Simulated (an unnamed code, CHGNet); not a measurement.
**Zinc-blende MgS (metastable phase): equilibrium lattice constant a by level of theory**

No measured value is used here.

```json
[
 {"level (code)": "CHGNet-r²SCAN (CHGNet)", "value (Å)": "5.658"},
 {"level (code)": "LDA (unnamed code)", "value (Å)": "(withheld)"},
 {"level (code)": "PBE (unnamed code)", "value (Å)": "(withheld)"},
 {"level (code)": "PBEsol (unnamed code)", "value (Å)": "5.652"},
 {"level (code)": "r²SCAN (unnamed code)", "value (Å)": "5.662"},
 {"level (code)": "HSE06 (unnamed code)", "value (Å)": "5.663"},
 {"level (code)": "PBE0 (unnamed code)", "value (Å)": "5.661"}
]
```

Question: Fill in the missing entries.

Answer: 
- LDA (unnamed code), value (Å): 5.594
- PBE (unnamed code), value (Å): 5.697

Cutoffs and k meshes differ between the levels. The unnamed code's density-functional and Hartree–Fock values are scalar-relativistic unless marked +SOC, with PAW data made under PBE.

Machine-learned potentials (CHGNet-r²SCAN) are trained on DFT data, which may include these solids.
